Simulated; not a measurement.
Input:

```yaml
crystal:
  periodic: [false, false, false]
  atoms:
    - { symbol: Si, position_ang: [0.0, 0.0, 0.0] }
    - { symbol: F, position_ang: [0.0, 0.0, 1.94] }
    - { symbol: H, position_ang: [1.3768, 0.0, -0.4862] }
    - { symbol: H, position_ang: [-0.6877, 1.1914, -0.4862] }
    - { symbol: H, position_ang: [-0.6877, -1.1914, -0.4862] }
    - { symbol: S, position_ang: [-2.3345, 0.0, 0.7757] }
    - { symbol: H, position_ang: [-3.0901, -0.8728, -0.0163] }
    - { symbol: H, position_ang: [-1.1646, 0.0, 1.8597] }
basis:
  gaussian: { orbitals: "6-31G*" }
hamiltonian:
  xc: pbe0
  dispersion: d4
relax:
  f_tol: 0.15
  max_steps: 25
  restrain:
    - { distance: [0, 5], at: 2.16, k: 30.0 }
    - { distance: [7, 1], at: 0.92, k: 30.0 }
    - { distance: [0, 1], at: 2.79, k: 30.0 }
    - { distance: [7, 5], at: 2.6, k: 30.0 }
```

Command:

```bash
$ dft run input.yaml --threads 1 --pin off --max-ram 2048MiB --backend cpu --events-out ev --progress --plain --runs-dir out
```

Hardware: 1 thread of Arm Neoverse V1, with other jobs on the host.

**Question.** Roughly how long does this run take, and how much memory?

**Answer.** 35 s, with a peak of 0.13 GiB, for 13 ionic steps.
